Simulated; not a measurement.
Candidate structures of TiO2, relaxed level by level: TiO2(B) (C2/m, No. 12, 12 atoms in the cell; start mp-554278; metastable phase); anatase TiO2 (I4₁/amd, No. 141, 6 atoms in the cell; start mp-34688; metastable phase); rutile TiO2. Levels: LDA (PAW).

Q: Which structure has the lowest energy at each level, and how far above it lie the others?

A: Lowest: LDA, anatase TiO2 (within 10 meV/atom of TiO2(B), too close to call). Energies above the lowest of these candidates, meV/atom:

```tsv
structure	LDA
anatase TiO2	0
TiO2(B)	7
rutile TiO2	12
```

Started from a generated prototype cell: rutile TiO2.

Static-lattice energies; unlike cells have unlike k meshes, which leaves some meV/atom of uncertainty, and other structures than these can lie lower.

Note: the relaxation could not lower the start's symmetry, so the cell can be a saddle point above a distorted one.

A start named mp-… is a Materials Project structure, which need not be a measured phase.
